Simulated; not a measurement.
C₃H₅NO (`C=C1NCO1`). Charge 0, multiplicity 1.

```xyz
10

C     0.6413    0.6715    1.5629
C     0.0939    0.2799    0.4239
N     0.5623   -0.0665   -0.8559
C    -0.8133   -0.4460   -1.1547
O    -1.2308    0.0842    0.1096
H     0.0186    0.8697    2.4225
H     1.7106    0.8064    1.6309
H     1.2867   -0.7668   -0.9191
H    -1.2675    0.0906   -1.9915
H    -1.0018   -1.5229   -1.2285
```

Question: What are the harmonic wavenumbers in cm⁻¹ at PBE0-D4/def2-TZVP (finite differences of forces, unscaled)? (An estimate is asked.)

Answer: The calculation gave: 205, 385, 555, 659, 706, 746, 813, 910, 1016, 1042, 1066, 1130, 1147, 1235, 1331, 1405, 1417, 1537, 1787, 3037, 3100, 3202, 3299, 3605.

Question: Is this a minimum?

Answer: Yes, all 24 modes are real.

Question: Give the ideal-gas thermochemistry at 298.15 K and 1 bar (rigid rotor, harmonic oscillator; point group C1, symmetry number 1).

Answer: Zero-point energy 211.3 kJ/mol; H(298) − E = 225.7 kJ/mol; entropy 287.3 J/(mol·K), of which translation 162.0, rotation 102.9, vibration 22.4; G(298) − E = 140.1 kJ/mol.

Wall times of runs on this molecule (10 atoms): PBE0-D4/def2-TZVP relaxation, 30 s; PBE0-D4/def2-TZVP vibrational analysis, 2.6 min. They ran on 2 threads of Arm Neoverse V2. The hosts were shared, so the times are rough. The program was a development build.
